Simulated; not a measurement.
# Relaxing HfTi₃

Computed with an electronic-structure code, DFT PBE, scalar-relativistic, plane waves, PAW. Cutoff 420 eV, Γ-centred k mesh, Gaussian smearing, no spin polarisation in the final step.

HfTi₃ was placed on the BiF3 (D0_3) structure type (Fm-3m, No. 225), with Hf in place of Bi, Ti in place of F, at a guessed volume.

```xyz
4
Lattice="0.0000 3.4121 3.4121 3.4121 0.0000 3.4121 3.4121 3.4121 0.0000" Properties=species:S:1:pos:R:3 pbc="T T T"
Hf    0.0000    0.0000    0.0000
Ti    3.4121    3.4121    3.4121
Ti    1.7060    1.7060    1.7060
Ti    5.1181    5.1181    5.1181
```

Cell and atoms relax at zero pressure; the relaxation can't lower the symmetry of the start. After a coarse first stage the cell is made exact in the group found at 0.06 Å.

Formation energies are uncorrected and refer to the elements' standard structures at the same level.

Question: What does it relax into?

Answer: It keeps Fm-3m (No. 225). The result has the BiF3 (D0_3) structure. Conventional cell: a = 6.666 Å. Around Hf lie 8 Ti at 2.89 Å and 6 Ti at 3.33 Å; Ti on Wyckoff site b (1 atom of the primitive cell) has 8 Ti at 2.89 Å and 6 Hf at 3.33 Å; around Ti on Wyckoff site c (2 atoms of the primitive cell) lie 4 Hf at 2.89 Å, 4 Ti at 2.89 Å and 6 Ti at 3.33 Å.

```
Hf Ti
1.0
     0.00000    3.33284    3.33284
     3.33284    0.00000    3.33284
     3.33284    3.33284    0.00000
Hf Ti
1 3
Direct
  0.00000 0.00000 0.00000
  0.50000 0.50000 0.50000
  0.25000 0.25000 0.25000
  0.75000 0.75000 0.75000
```

Question: What are its volume, energy, density and gap?

Answer: The volume per atom is 18.51 Å³ and the density is 7.22 g/cm³. The energy over the elements is 0.15 eV/atom and the gap on the 12×12×12 mesh is 0 eV (a metal).

The final run used a 12×12×12 mesh on its 4-atom cell and 0.10 eV smearing. The k mesh leaves about 4 meV/atom of noise in metals. Spin–orbit coupling is left out. Symmetry constrained the relaxation, so the result can be a saddle point.

Cost: 3 runs of about 0.58 core-minutes in all, on Intel Xeon 6975P-C (Granite Rapids) (shared hosts).